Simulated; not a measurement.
Breaking the C1–S2 bond in CS (multiplicity 1 held). Energies count from the point at 1.532 Å.


R- and RO- levels are restricted; in cc, def2 and unpolarised 6-31G sets they are followed outwards from rest. Active spaces are followed from rest. Levels need not reach the same state.

Correlated levels freeze the cores.

Run with an electronic-structure code (Gaussian basis) for Hartree–Fock, density functionals and correlated methods. Values without a source in brackets are computed.

Energies in kcal/mol.

```csv
R (Å),R-r2SCAN/cc-pV(T+d)Z,R-B3LYP/cc-pV(T+d)Z,"CASSCF(10,8)/cc-pV(T+d)Z","FIC-MRCISD+Q on CASSCF(10,8)/cc-pV(T+d)Z"
1.226,112.5,110.1,117.0,117.5
1.379,21.2,20.3,23.3,23.4
1.532,0.0,0.0,0.0,0.0
1.685,10.6,11.1,8.4,8.5
1.838,34.1,35.0,29.5,29.7
2.068,75.3,76.5,66.2,66.4
2.298,113.8,115.3,98.4,98.6
2.681,164.1,166.5,134.1,134.9
3.064,197.9,201.5,150.0,152.4
3.524,222.5,226.7,155.7,161.3
4.136,239.1,238.3,156.3,162.6
4.902,247.5,242.3,156.6,163.0
6.128,251.1,244.2,156.7,163.2
```

Doubts at one or more of the structures used: a restricted determinant that unrestricted orbitals would lower (R-r2SCAN/cc-pV(T+d)Z, R-B3LYP/cc-pV(T+d)Z).

The program is a code for electronic structure.
